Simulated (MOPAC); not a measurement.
**CH4N2O (urea): PM7-**

What is the vertical ionisation energy of CH4N2O (urea) at PM7-? 

The calculation is run with MOPAC 23.2.5.

## Step 1: The system as given

The species is CH4N2O (8 atoms), meant as a singlet with charge 0. SMILES: `NC(N)=O`. Geometry: optimised at PM7-. This is one conformer, not always the lowest.

Bond lengths: N1–C2 1.392 Å, C2–N3 1.398 Å, C2–O4 1.216 Å, N1–H5 1.002 Å, N1–H6 0.993 Å, N3–H7 1.005 Å, N3–H8 0.996 Å. Angles: N1–C2–N3 116.2°, N1–C2–O4 121.9°, N3–C2–O4 121.9°, C2–N1–H5 117.9°, C2–N1–H6 122.9°, C2–N3–H7 116.7°, C2–N3–H8 121.6°, H5–N1–H6 116.9°, H7–N3–H8 115.4°.

## Step 2: Vibrational wavenumbers at PM7-

run.mop

```
PM7- FORCE THERMO CHARGE=0 AUX(PRECISION=9) THREADS=1
job CH4N2O

N -0.167759 1 1.167947 1 -0.231563 1
C -0.250964 1 -0.210416 1 -0.404101 1
N 0.348071 1 -0.994739 1 0.586732 1
O -0.822900 1 -0.704961 1 -1.356246 1
H -0.682692 1 1.751734 1 -0.862235 1
H 0.153890 1 1.587613 1 0.609430 1
H 0.408168 1 -1.981262 1 0.406398 1
H 1.049312 1 -0.626610 1 1.190558 1
```

Run with:

```console
$ mopac run.mop
```

run.out:

```text
MOPAC v23.2.5
PM7- CALCULATION RESULTS
[...]
           Empirical Formula: C H4 N2 O  =     8 atoms
      MOLECULAR POINT GROUP   :   C2
[...]
 DIPOLE           X         Y         Z       TOTAL
 POINT-CHG.    -2.045     3.167    -0.266     3.779
 HYBRID        -0.193     0.263    -0.157     0.362
 SUM           -2.238     3.430    -0.423     4.117
          GRADIENT NORM =   0.01911
[...]
          ZERO POINT ENERGY      35.861 KCAL/MOL
[...]
 FREQUENCY           374.04         N 3 -- H 8         +29.5% ( 83.8%)      0.9%
[...]
 FREQUENCY           447.64         N 1 -- C 2         +24.0% (148.8%)      0.0%
[...]
 FREQUENCY          2811.22         N 3 -- H 7         +45.5% ( 68.5%)     99.7%
[...]
 FREQUENCY          2812.63         N 1 -- H 5         +48.7% ( 70.7%)     99.9%
[...]
 FREQUENCY          2831.49         N 3 -- H 8         +45.3% ( 67.1%)     97.5%
[...]
 FREQUENCY          2844.16         N 1 -- H 6         +48.3% ( 69.1%)     99.5%
[...]
   TEMP. (K)   PARTITION FUNCTION   H.O.F.    ENTHALPY  HEAT CAPACITY ENTROPY
                                   KCAL/MOL   CAL/MOLE    CAL/K/MOL  CAL/K/MOL
 298.00  VIB.     0.1953D+01                   993.4331     9.2885     4.6637
         ROT.     0.1769D+05                   888.2803     2.9808    22.4175
         INT.     0.3455D+05                  1881.7134    12.2693    27.0811
         TRA.     0.4499D+27                  1480.4672     4.9680    38.1958
         TOT.                      -51.095    3362.1806    17.2373    65.2770
 200.00  VIB.     0.1232D+01                   282.2220     5.0752     1.8255
         ROT.     0.9728D+04                   596.1613     2.9808    21.2288
[...]
           FORCE CONSTANT IN CARTESIAN COORDINATES (Millidynes/A)
    ATOM   CHEMICAL       X               Y               Z
   NUMBER   SYMBOL  FORCE CONSTANT  FORCE CONSTANT  FORCE CONSTANT
      1       N       10.465482        8.053502        0.600344
      2       C       12.599220       14.841486        2.618357
      3       N        8.392795       10.093357        0.633176
      4       O        4.680486        9.967228        0.493660
      5       H        1.994268        3.492012        0.259014
      6       H        2.202054        3.310840        0.198276
      7       H        4.384264        1.107332        0.253699
      8       H        1.864220        3.619249        0.227701
[...]
 * JOB ENDED NORMALLY *
[...]
```

It took 0.06 s on 1 thread of Arm Neoverse V1, shared host.

## Step 3: The doublet cation: the energy at PM7-

run.mop

```
UHF DISP CHARGE=1 1SCF PM7- AUX(PRECISION=6) THREADS=1
job CH4N2O

N     -0.167759 1     1.167947 1    -0.231563 1
C     -0.250964 1    -0.210416 1    -0.404101 1
N      0.348071 1    -0.994739 1     0.586732 1
O     -0.822900 1    -0.704961 1    -1.356246 1
H     -0.682692 1     1.751734 1    -0.862235 1
H      0.153890 1     1.587613 1     0.609430 1
H      0.408168 1    -1.981262 1     0.406398 1
H      1.049312 1    -0.626610 1     1.190558 1
```

Run with:

```console
$ mopac run.mop
```

run.out, cut to the lines that bear on the results:

```text
MOPAC v23.2.5
PM7- CALCULATION RESULTS
[...]
           Empirical Formula: C H4 N2 O  =     8 atoms
      MOLECULAR POINT GROUP   :   C2
[...]
     SCF FIELD WAS ACHIEVED
[...]
                              SUM =        178.33406 KCAL/MOL = FINAL HEAT OF FORMATION
          TOTAL ENERGY            =       -835.36687 EV
          ELECTRONIC ENERGY       =      -2426.85751 EV
          CORE-CORE REPULSION     =       1591.49064 EV
          COSMO AREA              =         90.29 SQUARE ANGSTROMS
          COSMO VOLUME            =         71.71 CUBIC ANGSTROMS
          IONIZATION POTENTIAL    =         15.897420 EV
          ALPHA SOMO LUMO (EV)    =        -16.825 -5.169
          BETA  SOMO LUMO (EV)    =        -15.897 -9.418
          NO. OF ALPHA ELECTRONS  =         12
          NO. OF BETA  ELECTRONS  =         11
          MOLECULAR WEIGHT        =         60.0554         POINT GROUP:  C2
[...]
              NET ATOMIC CHARGES AND DIPOLE CONTRIBUTIONS
  ATOM NO.   TYPE          CHARGE      No. of ELECS.   s-Pop       p-Pop
    1          N          -0.213066        5.2131     1.53403     3.67904
    2          C           0.452984        3.5470     1.03901     2.50801
    3          N          -0.262362        5.2624     1.54381     3.71855
    4          O          -0.297972        6.2980     1.89405     4.40392
    5          H           0.347968        0.6520     0.65203
    6          H           0.314044        0.6860     0.68596
    7          H           0.347167        0.6528     0.65283
    8          H           0.311237        0.6888     0.68876
 DIPOLE           X         Y         Z       TOTAL
 POINT-CHG.     2.722     2.543     4.113     5.549
 HYBRID         0.301     0.227     0.327     0.499
 SUM            3.024     2.770     4.439     6.043
[...]
                    (S**2)  =    0.898371
[...]
 * JOB ENDED NORMALLY *
[...]
```

Wall time 0.04 s (1 thread of Arm Neoverse V1, shared host).

## Step 4: Outcome

At PM7-:

| quantity | value |
| --- | --- |
| run 2, PM7-: heat of formation | -51.1 kcal/mol |
| run 2, PM7-: lowest harmonic wavenumber | 374 cm⁻¹ |
| run 2, PM7-: highest harmonic wavenumber | 2844 cm⁻¹ |
| run 2, PM7-: zero-point energy | 150.0 kJ/mol |
| doublet cation: total energy | -30.69917 Eh |
| doublet cation: HOMO energy (over α and β) | -15.90 eV |
| doublet cation: LUMO energy (over α and β) | -9.42 eV |
| doublet cation: heat of formation | 178.3 kcal/mol |
| doublet cation: ⟨S²⟩ | 0.898 |
| vertical ionisation energy (to the doublet cation) | 9.949 eV |

In words: The vertical ionisation energy comes to 9.95 eV (229 kcal/mol). All 18 modes (run 2, PM7-) are real, so the shape is a minimum at this level. ⟨S²⟩ (doublet cation) is 0.90 where a pure doublet has 0.75: the reference is spin-contaminated.
